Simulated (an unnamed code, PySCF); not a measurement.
Gas-phase enthalpy of formation at 298 K, by the atomisation route, of [C-]#[N+]CC (SMILES; C3H5N). Geometries: B3LYP-D3(BJ)/def2-TZVP minima from the unnamed code. Cores are frozen in the correlated levels unless marked. Open shells are spin-unrestricted. No spin-orbit coupling. Non-relativistic. CBS marks a two-point X^-3 extrapolation of the correlation energy; Hartree-Fock from the larger set. Thermal terms are rigid-rotor harmonic-oscillator values from B3LYP-D3(BJ) frequencies (PySCF) at 298.15 K and 1 atm. 1 Eh = 627.5095 kcal/mol.

| species | count | E, CCSD(T)/CBS(cc-pVTZ,cc-pVQZ) (unnamed code) (Eh) | E, PBE/def2-TZVPD (unnamed code) (Eh) | measured ΔHf at 0 K (kcal/mol) | H(298) - H(0) of the element (kcal/mol) |
|---|---|---|---|---|---|
| [C-]#[N+]CC | 1 | -171.80881 | -171.86837 | - | - |
| C atom | 3 | -37.78949 | -37.79605 | 169.98 | 0.25 |
| H atom | 5 | -0.49995 | -0.49962 | 51.63 | 1.01 |
| N atom | 1 | -54.52999 | -54.53224 | 112.53 | 1.04 |

Molecule: zero-point energy 46.36, H(298) - H(0) 3.64 kcal/mol. The route leaves out scalar relativity and anharmonic zero-point terms, the atoms' spin-orbit terms, and in the frozen-core level the core correlation. Atomic data: G2/97 table in ASE.

Problem. Work out De, D0 and ΔHf at 0 and 298 K at both levels, and their errors against the measured value.

Solution. 
The atoms' values sum to 880.62 (0 K) and 6.84 (thermal), in kcal/mol.
- CCSD(T)/CBS(cc-pVTZ,cc-pVQZ): De = 885.16; D0 = 885.16 - 46.36 = 838.80; ΔHf(0 K) = 880.62 - 838.80 = 41.82; ΔHf(298 K) = 41.82 + 3.64 - 6.84 = 38.62; error +4.7.
- PBE/def2-TZVPD: De = 909.81; D0 = 909.81 - 46.36 = 863.45; ΔHf(0 K) = 880.62 - 863.45 = 17.17; ΔHf(298 K) = 17.17 + 3.64 - 6.84 = 13.97; error -19.9.
Measured: 33.9 kcal/mol (CRC Handbook, as tabulated in the package chemicals). This is an older compilation, not checked against later work.
